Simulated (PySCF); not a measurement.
**Cost against result**

Saddle point of CH₄FNOS, closed shell (CH₃NOS ([NH2][C]([OH])[S]) + HF → CH₃NOS ([NH2][C]([O])[SH]) + HF; bonds formed: H1–F7, S5–H6; bonds broken: H1–O2, H6–F7), PBE0-D4/def2-TZVP structure:

H1  (-0.877, 0.830, -1.121)
O2  (-0.773, -0.258, -0.766)
C3  (0.090, -0.290, 0.162)
N4  (0.361, -1.470, 0.716)
S5  (0.914, 1.115, 0.723)
H6  (0.118, 1.897, -0.301)
F7  (-0.747, 2.011, -1.249)
H8  (1.036, -1.548, 1.453)
H9  (-0.123, -2.287, 0.384)
(Å)

Barriers are electronic and count from the start structure reached by relaxing down the imaginary mode.

PySCF 2.14 with density fitting (its default auxiliary sets; JK sets also for MP2 and CCSD(T)); basis: as named in each row; cores frozen in the correlated methods. B3LYP uses VWN-RPA correlation. Extrapolation: Hartree–Fock as exp(−7.88 √X), correlation as X^−2.97.

Times are rough, for one single point on 4 threads of a shared host (Arm Neoverse V1).

The estimate by CCSD(T) at an estimated basis limit (MP2 extrapolated from triple and quadruple zeta, plus CCSD(T) − MP2 in triple zeta) is 0.461 eV.

```json
{"method": "HF", "basis": "STO-3G", "time (s)": "under 1", "barrier (eV)": "0.357", "method less estimate": "-0.104"}
{"method": "B3LYP-D4", "basis": "6-31G", "time (s)": "4", "barrier (eV)": "0.371", "method less estimate": "-0.090"}
{"method": "PBE0-D4", "basis": "def2-SVP", "time (s)": "5", "barrier (eV)": "0.297", "method less estimate": "-0.164"}
{"method": "PBE-D4", "basis": "def2-SVP", "time (s)": "6", "barrier (eV)": "0.143", "method less estimate": "-0.318"}
{"method": "MP2", "basis": "def2-QZVPP", "time (s)": "8", "barrier (eV)": "0.419", "method less estimate": "-0.042"}
{"method": "SPW92", "basis": "def2-TZVPP", "time (s)": "13", "barrier (eV)": "0.030", "method less estimate": "-0.431"}
{"method": "PBE0-D4", "basis": "def2-TZVPP", "time (s)": "16", "barrier (eV)": "0.334", "method less estimate": "-0.127"}
{"method": "B3LYP-D4", "basis": "def2-TZVPP", "time (s)": "16", "barrier (eV)": "0.362", "method less estimate": "-0.099"}
{"method": "BHLYP-D4", "basis": "def2-TZVPP", "time (s)": "16", "barrier (eV)": "0.512", "method less estimate": "0.051"}
{"method": "PBE-D4", "basis": "def2-TZVPP", "time (s)": "18", "barrier (eV)": "0.201", "method less estimate": "-0.260"}
{"method": "r2SCAN-D4", "basis": "def2-TZVPP", "time (s)": "40", "barrier (eV)": "0.255", "method less estimate": "-0.206"}
{"method": "CCSD(T)", "basis": "def2-SVP", "time (s)": "42", "barrier (eV)": "0.446", "method less estimate": "-0.015"}
{"method": "wB97M-V", "basis": "def2-TZVPP", "time (s)": "190", "barrier (eV)": "0.433", "method less estimate": "-0.028"}
{"method": "CCSD(T)", "basis": "def2-TZVPP", "time (s)": "1000", "barrier (eV)": "0.446", "method less estimate": "-0.016"}
```

All methods are single points on the PBE0-D4 structures.

T1 diagnostic: at most 0.016.

Labels in which every atom is bracketed show which atoms are joined, not bond orders.
